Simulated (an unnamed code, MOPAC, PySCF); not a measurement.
Noncovalent pair: C2H4 (SMILES C=C) (first 6 atoms) with CH2O (SMILES C=O); geometry from B3LYP-D3(BJ)/def2-TZVP, rigid monomers moved along the line of their centres of mass till C2···C7 is 2.96 Å.
(charge 0, multiplicity 1):
```xyz
10

C     -0.641    -0.470     0.315
C      0.209     0.545     0.246
H     -0.354    -1.423     0.740
H     -1.656    -0.389    -0.057
H     -0.074     1.498    -0.184
H      1.225     0.460     0.613
C     -0.183     0.209     3.160
O      0.710    -0.506     3.525
H     -0.025     1.280     2.933
H     -1.218    -0.159     3.033
```

Interaction energies are E(AB) − E(A) − E(B) at the monomers' geometry in the complex; basis-set methods are counterpoise corrected. Rows marked so take none.

Cores are frozen in the correlated methods. CBS: X⁻³ extrapolation of the correlation energy, Hartree–Fock from the larger set. Rows in 3-21G, 6-311+G**, 6-31G* carry no dispersion term and start afresh at each structure (6-31G* with six Cartesian d functions). MP2/6-31G* freezes PySCF's default core. The state that AM1, PM3 reach isn't checked.

The values were computed with the unnamed code with Gaussian orbitals; MOPAC for AM1, PM3 (differences of heats of formation); PySCF for 3-21G rows, 6-311+G** rows, 6-31G* rows, the dispersion terms.

Other levels give for the interaction energy: PBE/def2-TZVPPD -0.36; B3LYP/def2-TZVPPD 1.09; B3LYP-D3(BJ)/def2-TZVPPD -1.36; wB97M-V/def2-TZVPPD -1.09; MP2/CBS(aug-cc-pVDZ, aug-cc-pVTZ) + ΔCCSD(T)/aug-cc-pVDZ -0.89 kcal/mol.

What do these common cheap choices give for the same quantity: AM1, PM3, HF/3-21G (no counterpoise), B3LYP/6-31G*, B3LYP/6-31G* (no counterpoise), B3LYP/6-311+G** (no counterpoise), MP2/6-31G*, MP2/6-31G* (no counterpoise)?

AM1 0.71; PM3 1.69; HF/3-21G (no counterpoise) 1.06; B3LYP/6-31G* 1.11; B3LYP/6-31G* (no counterpoise) -0.08; B3LYP/6-311+G** (no counterpoise) 0.95; MP2/6-31G* 1.06; MP2/6-31G* (no counterpoise) -0.87 kcal/mol. They span -0.87 to 1.69 kcal/mol.
